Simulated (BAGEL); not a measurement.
# C3H4NO (SMILES CC(=O)C=[N]) at ROHF/6-31G(d) (density fitting with qzvpp-jkfit, spherical functions)

Aim: the energy change on altering one bond length of C3H4NO at ROHF/6-31G* (density fitting with qzvpp-jkfit, spherical functions), from 2 runs. 

The calculation is run with BAGEL 1.2.2.

3 further runs of the same task are left out: 2 that didn't finish, 1 set aside as unsound or not needed.

### 1 The molecule

The species is C3H4NO (9 atoms), meant as a doublet with charge 0. SMILES: `CC(=O)C=[N]`. Geometry: relaxed at GFN2-xTB. This is one conformer, not always the lowest.

Bond lengths: C1–C2 1.492 Å, C2–O3 1.195 Å, C2–C4 1.544 Å, C4–N5 1.214 Å, C1–H6 1.087 Å, C1–H7 1.089 Å, C1–H8 1.089 Å, C4–H9 1.094 Å. Some angles: C1–C2–O3 126.9°, C1–C2–C4 112.5°, O3–C2–C4 120.7°, C2–C4–N5 123.3°, C2–C1–H6 110.5°, C2–C1–H7 109.1°, C2–C1–H8 108.6°, C2–C4–H9 110.4°, N5–C4–H9 126.2°, H6–C1–H7 109.8°.

### 2 A single-point energy at ROHF/6-31G(d) (density fitting with qzvpp-jkfit, spherical functions)

job.json

```json
{ "bagel": [

{
  "title": "molecule",
  "basis": "6-31gs.json",
  "df_basis": "qzvpp-jkfit",
  "angstrom": true,
  "geometry": [
    { "atom": "C", "xyz": [       0.794210,      -0.677020,       0.459330 ] },
    { "atom": "C", "xyz": [       0.297860,       0.418670,      -0.422760 ] },
    { "atom": "O", "xyz": [       0.947530,       1.088610,      -1.168380 ] },
    { "atom": "C", "xyz": [      -1.229510,       0.618200,      -0.313110 ] },
    { "atom": "N", "xyz": [      -2.012980,      -0.298500,      -0.171650 ] },
    { "atom": "H", "xyz": [       1.839530,      -0.890810,       0.250800 ] },
    { "atom": "H", "xyz": [       0.679060,      -0.377390,       1.500350 ] },
    { "atom": "H", "xyz": [       0.170300,      -1.556300,       0.304690 ] },
    { "atom": "H", "xyz": [      -1.486000,       1.674540,      -0.439260 ] }
  ]
},

{ "title": "rohf", "nopen": 1 },

{ "title": "print", "file": "orbitals.molden", "orbitals": true }

]}
```

The basis set 6-31G* is read from a file made from the Basis Set Exchange's data (not shown).

Run with:

```bash
BAGEL_NUM_THREADS=1 BAGEL job.json > job.out
```

Output:

```text
* using 1 threads per process

  ===============================================================
  ===============================================================

  *** Geometry ***

  { "atom" : "C", "xyz" : [      1.500839,     -1.279382,      0.868008 ] },
  { "atom" : "C", "xyz" : [      0.562874,      0.791172,     -0.798901 ] },
  { "atom" : "O", "xyz" : [      1.790572,      2.057175,     -2.207918 ] },
  { "atom" : "C", "xyz" : [     -2.323437,      1.168229,     -0.591692 ] },
  { "atom" : "N", "xyz" : [     -3.803981,     -0.564083,     -0.324371 ] },
  { "atom" : "H", "xyz" : [      3.476208,     -1.683387,      0.473943 ] },
  { "atom" : "H", "xyz" : [      1.283237,     -0.713164,      2.835251 ] },
  { "atom" : "H", "xyz" : [      0.321820,     -2.940981,      0.575781 ] },
  { "atom" : "H", "xyz" : [     -2.808133,      3.164422,     -0.830081 ] },

  Number of auxiliary basis functions:      451

  Since a DF basis is specified, we compute 2- and 3-index integrals:
    o Being stored without compression. Storage requirement is 0.022 GB

  Number of basis functions:       78
  Number of electrons      :       37

    * METHOD: MOLECULE                             0.18

  *** Open-shell HF ***

  === Nuclear Repulsion ===
   153.3293290753

      * DIIS with orbital gradients will be used.

  === ROHF iteration (6-31gs.json) ===
      0       -244.85212167          0.04957858           0.10
      1       -244.99279710          0.04305944           0.10
      2       -245.05674256          0.03539930           0.10
      3       -245.17796669          0.00312620           0.10
      4       -245.18333105          0.00153378           0.10
      5       -245.18481828          0.00068513           0.10
      6       -245.18517245          0.00024170           0.10
      7       -245.18532625          0.00008515           0.10
      8       -245.18533334          0.00004192           0.10
      9       -245.18533710          0.00002499           0.10
     10       -245.18533850          0.00001650           0.09
     11       -245.18533853          0.00000889           0.09
     12       -245.18533876          0.00000362           0.09
     13       -245.18533861          0.00000191           0.10
     14       -245.18533867          0.00000082           0.10
     15       -245.18533869          0.00000038           0.10
     16       -245.18533871          0.00000021           0.10
     17       -245.18533872          0.00000014           0.10
     18       -245.18533873          0.00000010           0.10
     19       -245.18533873          0.00000006           0.10
     20       -245.18533873          0.00000004           0.10
     21       -245.18533872          0.00000002           0.10
     22       -245.18533872          0.00000001           0.10
     23       -245.18533872          0.00000001           0.10
    * SCF iteration converged.

    * S^2 (ROHF) is 0.7500

    * Permanent dipole moment:
           (   -0.098782,     0.029156,    -0.679019) a.u.

    * METHOD: ROHF                                 2.46

    * METHOD: PRINT                                0.01

  ===============================================================
```

Wall time 2.8 s (1 thread of Arm Neoverse V2, shared host); peak memory 0.1 GiB.

### 3 The distorted shape at the same level

input.json

```json
{ "bagel": [

{
  "title": "molecule",
  "basis": "6-31gs.json",
  "df_basis": "qzvpp-jkfit",
  "angstrom": "true",
  "geometry": [
    { "atom": "C", "xyz": [       0.922457,      -1.205197,       0.522406 ] },
    { "atom": "C", "xyz": [       0.426107,      -0.109507,      -0.359684 ] },
    { "atom": "O", "xyz": [       1.075777,       0.560433,      -1.105304 ] },
    { "atom": "C", "xyz": [      -1.101263,       0.090023,      -0.250034 ] },
    { "atom": "N", "xyz": [      -1.884733,      -0.826677,      -0.108574 ] },
    { "atom": "H", "xyz": [       1.967777,      -1.418987,       0.313876 ] },
    { "atom": "H", "xyz": [       0.807307,      -0.905567,       1.563426 ] },
    { "atom": "H", "xyz": [       0.298547,      -2.084477,       0.367766 ] },
    { "atom": "H", "xyz": [      -1.486000,       1.674540,      -0.439260 ] }
  ]
},

{ "title": "rohf", "charge": 0, "nopen": 1 },

{ "title": "print", "file": "orbitals.molden", "orbitals": "true" }

]}
```

The basis set 6-31G* is read from a file made from the Basis Set Exchange's data (not shown).

Run with:

```bash
BAGEL_NUM_THREADS=1 BAGEL input.json > input.out
```

Output:

```text
* using 1 threads per process

  ===============================================================
  ===============================================================

  *** Geometry ***

  { "atom" : "C", "xyz" : [      1.743191,     -2.277492,      0.987204 ] },
  { "atom" : "C", "xyz" : [      0.805226,     -0.206938,     -0.679704 ] },
  { "atom" : "O", "xyz" : [      2.032924,      1.059065,     -2.088722 ] },
  { "atom" : "C", "xyz" : [     -2.081085,      0.170119,     -0.472496 ] },
  { "atom" : "N", "xyz" : [     -3.561629,     -1.562193,     -0.205175 ] },
  { "atom" : "H", "xyz" : [      3.718560,     -2.681497,      0.593140 ] },
  { "atom" : "H", "xyz" : [      1.525589,     -1.711274,      2.954447 ] },
  { "atom" : "H", "xyz" : [      0.564172,     -3.939091,      0.694977 ] },
  { "atom" : "H", "xyz" : [     -2.808133,      3.164422,     -0.830081 ] },

  Number of auxiliary basis functions:      451

  Since a DF basis is specified, we compute 2- and 3-index integrals:
    o Being stored without compression. Storage requirement is 0.022 GB

  Number of basis functions:       78
  Number of electrons      :       37

    * METHOD: MOLECULE                             0.17

  *** Open-shell HF ***

  === Nuclear Repulsion ===
   151.4612001048

      * DIIS with orbital gradients will be used.

  === ROHF iteration (6-31gs.json) ===
      0       -244.73942968          0.05191057           0.09
      1       -244.85816396          0.04902427           0.09
      2       -244.89326982          0.04490804           0.09
      3       -245.09044911          0.00349674           0.09
      4       -245.09261085          0.00240689           0.09
      5       -245.09456353          0.00131833           0.09
      6       -245.09612662          0.00122284           0.09
      7       -245.09784278          0.00105572           0.09
      8       -245.09902124          0.00038954           0.09
      9       -245.10113314          0.00017752           0.09
     10       -245.10106788          0.00012492           0.09
     11       -245.10115473          0.00009200           0.09
     12       -245.10104078          0.00003217           0.09
     13       -245.10112461          0.00002634           0.09
     14       -245.10115871          0.00001554           0.09
     15       -245.10115136          0.00000905           0.09
     16       -245.10113583          0.00000510           0.09
     17       -245.10113901          0.00000288           0.09
     18       -245.10113966          0.00000130           0.09
     19       -245.10114211          0.00000083           0.09
     20       -245.10114224          0.00000033           0.09
     21       -245.10114122          0.00000014           0.09
     22       -245.10114144          0.00000007           0.09
     23       -245.10114152          0.00000005           0.09
     24       -245.10114155          0.00000003           0.09
     25       -245.10114151          0.00000002           0.09
     26       -245.10114151          0.00000001           0.09
    * SCF iteration converged.

    * S^2 (ROHF) is 0.7500

    * Permanent dipole moment:
           (   -0.217175,     0.146392,    -0.690381) a.u.

    * METHOD: ROHF                                 2.51

    * METHOD: PRINT                                0.01

  ===============================================================
```

Wall time 2.8 s (1 thread of Arm Neoverse V2, shared host); peak memory 0.1 GiB.

### 4 Results

Level: ROHF/6-31G* (density fitting with qzvpp-jkfit, spherical functions).

| quantity | value |
| --- | --- |
| first shape: total energy | -245.18534 Eh |
| first shape: dipole moment | 1.75 D |
| first shape: ⟨S²⟩ | 0.750 |
| distorted shape: total energy | -245.10114 Eh |
| distorted shape: dipole moment | 1.88 D |
| distorted shape: ⟨S²⟩ | 0.750 |
| energy change with the C4–H9 bond stretched from 1.094 to 1.642 Å | 2.291 eV |

With the C4–H9 bond stretched from 1.094 to 1.642 Å the energy rises by 2.29 eV (53 kcal/mol). The first shape isn't relaxed at this level, so the change isn't measured from a minimum.
